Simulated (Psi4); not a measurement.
# C4H10O (2-methyl-1-propanol) at OMP2/cc-pVDZ (density fitting for correlation)

What is the vertical ionisation energy of C4H10O (2-methyl-1-propanol) at OMP2/cc-pVDZ (density fitting for correlation)? 

The calculation is run with Psi4 1.11.

## Step 1: Starting point

The species is C4H10O (15 atoms), typed as a singlet with charge 0. SMILES: `CC(C)CO`. The shape is that of a PBE0-D4/def2-TZVP optimisation.

Bond lengths: C1–C2 1.521 Å, C2–C3 1.521 Å, C2–C4 1.522 Å, C4–O5 1.411 Å, C1–H6 1.093 Å, C1–H7 1.093 Å, C1–H8 1.096 Å, C2–H9 1.097 Å, C3–H10 1.093 Å, C3–H11 1.095 Å, C3–H12 1.092 Å, C4–H13 1.093 Å, C4–H14 1.102 Å, O5–H15 0.960 Å. Some angles: C1–C2–C3 111.1°, C1–C2–C4 111.5°, C3–C2–C4 109.7°, C2–C4–O5 114.1°, C1–C2–H9 108.4°, C3–C2–H9 108.8°, C4–C2–H9 107.1°, C2–C1–H6 112.0°, C2–C1–H7 111.1°, C2–C1–H8 110.8°.

## Step 2: A single-point energy at OMP2/cc-pVDZ (density fitting for correlation)

Contents of input.inp:

```
memory 1600 mb

molecule {
  0 1
  C     -0.894400    -0.093100     1.101200
  C      0.344700     0.123400     0.245900
  C      1.128800    -1.169000     0.078800
  C     -0.012300     0.687300    -1.122400
  O     -0.647600     1.946300    -1.078300
  H     -1.432100     0.840900     1.285900
  H     -0.631200    -0.507000     2.077500
  H     -1.582400    -0.796400     0.619200
  H      0.983900     0.863600     0.742600
  H      2.031500    -1.015500    -0.518300
  H      0.523400    -1.931600    -0.421700
  H      1.433000    -1.573600     1.046800
  H      0.899800     0.836400    -1.706300
  H     -0.629200    -0.045900    -1.666100
  H     -1.515900     1.834100    -0.684800
  units angstrom
  symmetry c1
}

set puream true
set e_convergence 1e-09
set d_convergence 1e-08
set scf_type pk
set num_frozen_docc 5

e_tot, wfn = energy('omp2/cc-pVDZ', return_wfn=True)
```

The run is started by

```sh
$ psi4 -i input.inp -o input.out -n 1
```

input.out:

```text
Psi4 1.11 release

   => Loading Basis Set <=

    Name: CC-PVDZ
    Role: ORBITAL
    Keyword: BASIS

         ---------------------------------------------------------
                                   SCF
                              RHF Reference
                        1 Threads,   1525 MiB Core
         ---------------------------------------------------------

  ==> Geometry <==

    Molecular point group: c1
    Full point group: C1

    Geometry (in Angstrom), charge = 0, multiplicity = 1:

       Center              X                  Y                   Z               Mass
    ------------   -----------------  -----------------  -----------------  -----------------
         C           -0.847483219169    -0.419903963620     1.274332248492    12.000000000000
         C            0.391616780831    -0.203403963620     0.419032248492    12.000000000000
         C            1.175716780831    -1.495803963620     0.251932248492    12.000000000000
[... 11 lines of this table left out ...]
         H           -1.468983219169     1.507296036380    -0.511667751508     1.007825032230

  Running in c1 symmetry.

  Rotational constants: A =      0.25416  B =      0.11825  C =      0.08893 [cm^-1]
  Rotational constants: A =   7619.63568  B =   3545.09744  C =   2666.16428 [MHz]
  Nuclear repulsion =  193.835868581027654

[... 75 lines left out ...]
   @RHF iter   2:  -232.14028933480972   -1.36465e-01   1.96779e-03 ADIIS/DIIS
[... 3 lines left out ...]
   @RHF iter   6:  -232.16723882835416   -7.00091e-06   6.90218e-06 DIIS
[... 3 lines left out ...]
   @RHF iter  10:  -232.16723946026690   -2.36895e-10   2.76982e-08 DIIS
[... 32 lines left out ...]
  @RHF Final Energy:  -232.16723946027997
[... 6 lines left out ...]
    Total Energy =                       -232.1672394602799727
[... 64 lines left out ...]
  DIE_IF_NOT_CONVERGED          => (empty)
[... 30 lines left out ...]
  MBIS_D_CONVERGENCE            => (empty)
[... 70 lines left out ...]
	Warning: cc_lambda option is changed to TRUE
[... 31 lines left out ...]
	DF-MP2 Total Energy (a.u.)         :  -232.93711204681492
[... 18 lines left out ...]
 ==============================================================================
 ======================== DF-OMP2 ITERATIONS ARE CONVERGED ====================
 ==============================================================================

	Computing MP2 energy using optimized MOs...
	=======================================================================
	Nuclear Repulsion Energy (a.u.)    :   193.83586858102765
	DF-HF Energy (a.u.)                :  -232.16723946027997
	REF Energy (a.u.)                  :  -232.16037296819766
	DF-MP2 Correlation Energy (a.u.)   :    -0.77618268025850
	DF-MP2 Total Energy (a.u.)         :  -232.94342214053847
	=======================================================================

	=======================================================================
	================ DF-OMP2 FINAL RESULTS ================================
	=======================================================================
	Nuclear Repulsion Energy (a.u.)    :   193.83586858102765
	DF-HF Energy (a.u.)                :  -232.16723946027997
	REF Energy (a.u.)                  :  -232.16037296819766
	DF-OMP2 Correlation Energy (a.u.)  :    -0.77618268026231
	Edfomp2 - Eref (a.u.)              :    -0.78304917234462
	DF-OMP2 Total Energy (a.u.)        :  -232.94342214054228
	=======================================================================

	total time  =         66 seconds =       1.10 minutes

    Psi4 run time: 0:01:16.47
```

It took 78 s on 1 thread of Intel Xeon Platinum 8488C (Sapphire Rapids), shared host; peak memory 0.6 GiB.

## Step 3: The doublet cation, same level

Contents of calc.py:

```python
import psi4

psi4.set_memory('1600 MB')
psi4.set_num_threads(1)
psi4.core.set_output_file('run.log', False)

mol = psi4.geometry("""
1 2
C
C 1 1.521111
C 2 1.520866 1 111.1498
C 2 1.522392 3 109.68871 1 -123.81078
O 4 1.410898 2 114.08075 3 -175.06232
H 1 1.093431 2 111.96174 3 176.16588
H 1 1.092588 6 106.92454 2 121.90997
H 1 1.095582 7 107.5307 6 -116.11377
H 2 1.096897 3 108.82982 4 -116.84533
H 3 1.093141 2 111.49567 9 -59.50496
H 3 1.094791 10 107.74272 2 121.93322
H 3 1.092366 10 107.82337 11 115.78254
H 4 1.093205 5 105.70448 2 -120.44666
H 4 1.101707 13 107.11935 5 118.34682
H 5 0.959883 4 108.41079 13 171.83812
symmetry c1
no_reorient
no_com
""")

psi4.set_options({
    'basis': 'cc-pVDZ',
    'reference': 'uhf',
    'puream': True,
    'e_convergence': 1e-09,
    'd_convergence': 1e-08,
    'scf_type': 'pk',
    'num_frozen_docc': 5,
    'maxiter': 100,
})

e, wfn = psi4.energy("omp2", return_wfn=True)
print(f'total energy {e:.8f} hartree = {e * 27.211386:.5f} eV')
for k, v in sorted(psi4.core.scalar_variables().items()):
    print(f'{k:45s} {v:18.10f}')
```

The run is started by

```sh
$ python calc.py
```

run.log:

```text
=> Loading Basis Set <=

    Name: CC-PVDZ
    Role: ORBITAL
    Keyword: BASIS

         ---------------------------------------------------------
                                   SCF
                              UHF Reference
                        1 Threads,   1525 MiB Core
         ---------------------------------------------------------

  ==> Geometry <==

    Molecular point group: c1
    Full point group: C1

    Geometry (in Angstrom), charge = 1, multiplicity = 2:

       Center              X                  Y                   Z               Mass
    ------------   -----------------  -----------------  -----------------  -----------------
         C           -0.507485720885    -0.331389442472    -1.466665843133    12.000000000000
         C           -0.507485720885    -0.331389442472     0.054445156867    12.000000000000
         C           -0.507485720885    -1.749810338516     0.603185124084    12.000000000000
[... 11 lines of this table left out ...]
         H            0.873401667904     1.856512150165    -0.694398994342     1.007825032230

  Running in c1 symmetry.

  Rotational constants: A =      0.25416  B =      0.11825  C =      0.08893 [cm^-1]
  Rotational constants: A =   7619.63631  B =   3545.09647  C =   2666.16382 [MHz]
  Nuclear repulsion =  193.835856157199714

[... 71 lines left out ...]
                        Total Energy        Delta E     RMS |[F,P]|
[... 5 lines left out ...]
   @UHF iter   4:  -231.80102227463439   -1.05908e-02   4.91113e-04 ADIIS/DIIS
[... 4 lines left out ...]
   @UHF iter   9:  -231.82819584695329   -5.55838e-04   9.35234e-05 DIIS
[... 4 lines left out ...]
   @UHF iter  14:  -231.82833805041963   -5.58315e-06   4.19510e-06 DIIS
[... 4 lines left out ...]
   @UHF iter  19:  -231.82834045862722   -1.46827e-09   8.70455e-08 DIIS
[... 7 lines left out ...]
   @Spin Contamination Metric:   1.207558047E-02
[... 45 lines left out ...]
    Final Occupation by Irrep:
[... 13 lines left out ...]
    Total Energy =                       -231.8283404589631118
[... 83 lines left out ...]
  E_CONVERGENCE                 => 1e-09           !
[... 74 lines left out ...]
  RMS_MOGRAD_CONVERGENCE        => (empty)
[... 19 lines left out ...]
	For this energy convergence, default MAX orbital gradient is:     2.00e-06
[... 63 lines left out ...]
 ======================== DF-OMP2 ITERATIONS ARE CONVERGED ====================
[... 2 lines left out ...]
	Computing MP2 energy using optimized MOs...
	=======================================================================
	Nuclear Repulsion Energy (a.u.)    :   193.83585615719971
	DF-HF Energy (a.u.)                :  -231.82834045896311
	REF Energy (a.u.)                  :  -231.79877992728296
	Alpha-Alpha Contribution (a.u.)    :    -0.09236215581144
	Alpha-Beta Contribution (a.u.)     :    -0.58907424926542
	Beta-Beta Contribution (a.u.)      :    -0.09859939407300
	Scaled_SS Correlation Energy (a.u.):    -0.06365384996148
	Scaled_OS Correlation Energy (a.u.):    -0.70688909911850
	DF-SCS-MP2 Total Energy (a.u.)     :  -232.56932287636297
	DF-SOS-MP2 Total Energy (a.u.)     :  -232.50566902640148
	DF-SCS(N)-MP2 Total Energy (a.u.)  :  -232.13487225507956
	DF-MP2 Correlation Energy (a.u.)   :    -0.75047526746971
	DF-MP2 Total Energy (a.u.)         :  -232.57881572643282
	=======================================================================

	=======================================================================
	================ DF-OMP2 FINAL RESULTS ================================
	=======================================================================
	Nuclear Repulsion Energy (a.u.)    :   193.83585615719971
	DF-HF Energy (a.u.)                :  -231.82834045896311
	REF Energy (a.u.)                  :  -231.79877992728296
	DF-SCS-OMP2 Total Energy (a.u.)    :  -232.56932287636297
	DF-SOS-OMP2 Total Energy (a.u.)    :  -232.50566902640148
	DF-SCS(N)-OMP2 Total Energy (a.u.) :  -232.13487225507956
	DF-OMP2 Correlation Energy (a.u.)  :    -0.75047526615182
	Edfomp2 - Eref (a.u.)              :    -0.78003579783197
	DF-OMP2 Total Energy (a.u.)        :  -232.57881572511494
	=======================================================================

	total time  =        280 seconds =       4.67 minutes
```

Run time: 4.9 min. Hardware: 1 thread of Intel Xeon Platinum 8488C (Sapphire Rapids), shared host; peak memory 0.6 GiB.

## Step 4: What came out

Level: OMP2/cc-pVDZ (density fitting for correlation), 5 core orbitals frozen.

| quantity | value |
| --- | --- |
| singlet C4H10O: total energy | -232.94342 Eh |
| singlet C4H10O: HOMO energy (Hartree–Fock orbitals) | -11.53 eV |
| singlet C4H10O: LUMO energy (Hartree–Fock orbitals) | 4.77 eV |
| singlet C4H10O: HOMO–LUMO gap (Hartree–Fock orbitals) | 16.30 eV |
| singlet C4H10O: correlation energy (5 core orbitals frozen) | -776.2 mEh |
| doublet cation: total energy | -232.57882 Eh |
| doublet cation: HOMO energy (Hartree–Fock orbitals) (highest over α and β) | -17.80 eV |
| doublet cation: LUMO energy (Hartree–Fock orbitals) (lowest over α and β) | -6.62 eV |
| doublet cation: correlation energy (5 core orbitals frozen) | -750.5 mEh |
| doublet cation: ⟨S²⟩ | 0.762 |
| vertical ionisation energy (to the doublet cation) | 9.921 eV |

What this shows: The vertical ionisation energy comes to 9.92 eV (229 kcal/mol).
